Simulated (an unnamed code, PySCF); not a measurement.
Species: C₂H₃S, net charge 0, doublet state. It need not be the lowest isomer of its formula. 
Coordinates optimised at B3LYP-D3(BJ)/def2-TZVP (unnamed code):
```xyz
6

C      0.0474    -0.7340    -0.7608
S     -0.0518    -0.0564     0.8225
C     -0.0222     0.7126    -0.8693
H      0.7760    -1.4417    -1.1277
H      0.8631     1.2990    -1.0997
H     -0.9618     1.1741    -1.1517
```
Charge 0, spin multiplicity 2.


Property: enthalpy of formation at 298 K (from the atomisation energy, B3LYP-D3(BJ)/def2-TZVP harmonic zero-point and thermal terms from PySCF, and the atoms' enthalpies of formation in the G2/97 table; no spin-orbit terms, and no core term in the frozen-core levels), in kJ/mol. Cores are frozen in the correlated levels unless marked. UHF or UKS for open shells. Spin-orbit coupling is left out. Non-relativistic. The coupled-cluster limit lacks core correlation, which all-electron functionals hold. CBS marks a two-point X^-3 extrapolation of the correlation energy; Hartree-Fock from the larger set. [CCSD(T)-MP2]/basis is that difference in the basis named.

```json
[
 {"level": "r2SCAN-D3(BJ)/def2-TZVPD", "program": "unnamed code + dftd3", "enthalpy of formation at 298 K (kJ/mol)": "248.3", "minus last row": "-40.3"},
 {"level": "B3LYP-D3(BJ)/def2-TZVPD", "program": "unnamed code + dftd3", "enthalpy of formation at 298 K (kJ/mol)": "279.4", "minus last row": "-9.2"},
 {"level": "PBE0-D4/def2-TZVP", "program": "unnamed code + dftd4", "enthalpy of formation at 298 K (kJ/mol)": "242.0", "minus last row": "-46.6"},
 {"level": "PBE0-D4/def2-TZVPD", "program": "unnamed code + dftd4", "enthalpy of formation at 298 K (kJ/mol)": "241.4", "minus last row": "-47.2"},
 {"level": "TPSSh/def2-TZVPD", "program": "PySCF", "enthalpy of formation at 298 K (kJ/mol)": "258.0", "minus last row": "-30.6"},
 {"level": "CAM-B3LYP-D4/def2-TZVPD", "program": "unnamed code + dftd4", "enthalpy of formation at 298 K (kJ/mol)": "284.3", "minus last row": "-4.3"},
 {"level": "wB97M-V/def2-TZVPD", "program": "unnamed code", "enthalpy of formation at 298 K (kJ/mol)": "274.7", "minus last row": "-13.9"},
 {"level": "B2PLYP/def2-TZVPD", "program": "unnamed code", "enthalpy of formation at 298 K (kJ/mol)": "311.0", "minus last row": "22.4"},
 {"level": "MP2/6-31G", "program": "unnamed code", "enthalpy of formation at 298 K (kJ/mol)": "719.5", "minus last row": "430.9"},
 {"level": "MP2/cc-pV(T+d)Z", "program": "unnamed code", "enthalpy of formation at 298 K (kJ/mol)": "312.1", "minus last row": "23.5"},
 {"level": "SCS-MP2/6-31G*", "program": "unnamed code", "enthalpy of formation at 298 K (kJ/mol)": "498.6", "minus last row": "210.0"},
 {"level": "SCS-MP2/cc-pV(D+d)Z", "program": "unnamed code", "enthalpy of formation at 298 K (kJ/mol)": "464.4", "minus last row": "175.8"},
 {"level": "CCSD/6-31G", "program": "unnamed code", "enthalpy of formation at 298 K (kJ/mol)": "726.6", "minus last row": "438.0"},
 {"level": "CCSD(T)/cc-pVTZ", "program": "unnamed code", "enthalpy of formation at 298 K (kJ/mol)": "358.1", "minus last row": "69.5"},
 {"level": "RI-MP2/CBS(cc-pV(T+d)Z,cc-pV(Q+d)Z)+[CCSD(T)-MP2]/cc-pV(T+d)Z", "program": "unnamed code", "enthalpy of formation at 298 K (kJ/mol)": "288.6", "minus last row": "0.0"}
]
```
